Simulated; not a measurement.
in.yaml

```yaml
crystal:
  periodic: [false, false, false]
  atoms:
    - {symbol: Al, position_ang: [0.000000, -0.074388, 0.613390]}
    - {symbol: C, position_ang: [0.000000, 0.010117, -1.308029]}
    - {symbol: H, position_ang: [0.000000, 1.321704, 1.420502]}
    - {symbol: H, position_ang: [0.000000, 0.549036, -2.253748]}
basis:
  gaussian: {orbitals: cc-pVDZ}
total_charge: 1
magnetization: {spin_polarized: true, initial_magnetization: 4}
correlation: {method: ccsd_t, electrons: outside_noble_gas}
```

```sh
$ dft run in.yaml --threads 1 --pin off --events-out ev --progress --plain --max-ram 4096MiB --backend cpu
```

Log:

```
401 factors; integrals over basis functions are off by at most 1.0e-3 eV
mean field evaluation 1: about -7628.4891 eV, gradient 1.8e1 eV
mean field evaluation 2: about -7628.4919 eV, gradient 1.8e1 eV
mean field evaluation 4: about -7631.2228 eV, gradient 2.4e0 eV
mean field evaluation 8: about -7631.3692 eV, gradient 2.2e-1 eV
mean field evaluation 16: about -7631.2199 eV, gradient 2.4e0 eV
mean field evaluation 32: about -7629.3073 eV, gradient 4.4e0 eV
mean field evaluation 64: about -7628.1114 eV, gradient 6.9e-2 eV
mean field evaluation 96: about -7628.1108 eV, gradient 3.4e-4 eV
mean field -7631.37688237 eV, -280.4479276939 hartree, gradient 4.1e-6 eV, S^2 6.040142; 4 other end points of the search recorded, 0 dependent functions left out
determinant -7631.37688237 eV, -280.4479276939 hartree, with singles and doubles -7635.05701199 eV, -280.5831699631 hartree
determinant -7628.25754963 eV, -280.3332943304 hartree, with singles and doubles -7632.62125932 eV, -280.4936577036 hartree
determinant -7628.11075810 eV, -280.3278998409 hartree, with singles and doubles -7632.00563135 eV, -280.4710337929 hartree
6 core orbitals not correlated: weight in the atoms' cores, before any rotation towards them, 1.000 or more for the frozen orbitals, at most 0.000 for the correlated occupied ones
reference -7631.37688237 eV, -280.4479276939 hartree; 6, 2 occupied and 30, 34 virtual orbitals, 401 factors
second order -2.92012314 eV of doubles, -0.00000000 eV of singles
cycle   1  -3.68093463 eV  change   -8.1e-4 eV  update   3.2e-3
cycle   2  -3.68282744 eV  change   -1.9e-3 eV  update   2.5e-3
cycle   3  -3.68328356 eV  change   -4.6e-4 eV  update   1.2e-3
cycle   4  -3.68358973 eV  change   -3.1e-4 eV  update   6.1e-4
cycle   5  -3.68438291 eV  change   -7.9e-4 eV  update   2.0e-4
cycle   6  -3.68480815 eV  change   -4.3e-4 eV  update   8.9e-5
cycle   7  -3.68485723 eV  change   -4.9e-5 eV  update   2.7e-5
cycle   8  -3.68485425 eV  change    3.0e-6 eV  update   1.2e-5
cycle   9  -3.68485279 eV  change    1.5e-6 eV  update   4.5e-6
perturbative correction -0.11818092 eV, -0.0043430687 hartree
Total energy: -7635.17991607 eV, -280.5876866049 hartree
```

For the same geometry and basis UCCSDTQ lies 43.6 meV lower.

Ran on 1 thread of AMD EPYC 7R13, shared host: 1.4 s wall, 0.2 GiB peak host memory.
